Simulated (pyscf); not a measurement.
H₂N–Ti(Cl)(Cl)–NH–SiH₂–OH + H₂ -> H₂N–SiH₂–OH + H₂N–TiH(Cl)–Cl (four-centre exchange; singlet surface; N–Ti, H–H broken, H–N, H–Ti formed). PySCF, gas phase, ωB97X-D3(BJ)/def2-SVP geometries. Energies in kcal/mol from the separated reactants.

```csv
level,barrier,reaction energy
ωB97X-D3(BJ)/def2-TZVP,29.1,+27.9
B3LYP-D3(BJ)/def2-TZVP,29.0,+24.3
PBE0-D3(BJ)/def2-TZVP,26.0,+23.6
M06-2X/def2-TZVP,…,+25.9
ωB97M-D3(BJ)/def2-TZVP,29.0,+20.8
HF/def2-TZVP,…,…
```

Task: Some entries are withheld; supply them.

Result: 
- M06-2X/def2-TZVP, barrier: 29.5
- HF/def2-TZVP, barrier: 41.0
- HF/def2-TZVP, reaction energy: +12.4

The functionals in the table span 3.5 kcal/mol in this barrier, from PBE0-D3(BJ) to M06-2X. On the reactant side the descent ends in an adduct with a O–Ti, Si–Ti contact (not fully relaxed), 1.1 kcal/mol under the separated species and 30.2 kcal/mol under the saddle at ωB97X-D3(BJ)/def2-TZVP. On the product side the descent ends in an adduct with a N–Ti, O–Ti, Si–Ti contact, 24.3 kcal/mol under the separated species and 25.4 kcal/mol under the saddle at ωB97X-D3(BJ)/def2-TZVP. What is counted as broken (N–Ti) persists as a longer contact in the product adduct; parting that adduct is a step of its own. At the saddle there is also a short H–Ti contact that neither side keeps. H₂N–Ti(Cl)(Cl)–NH–SiH₂–OH is closed into a ring by a dative O–Ti contact, which also holds Si close to Ti without a dative bond between them. One saddle was located; it need not be the lowest between these sides.
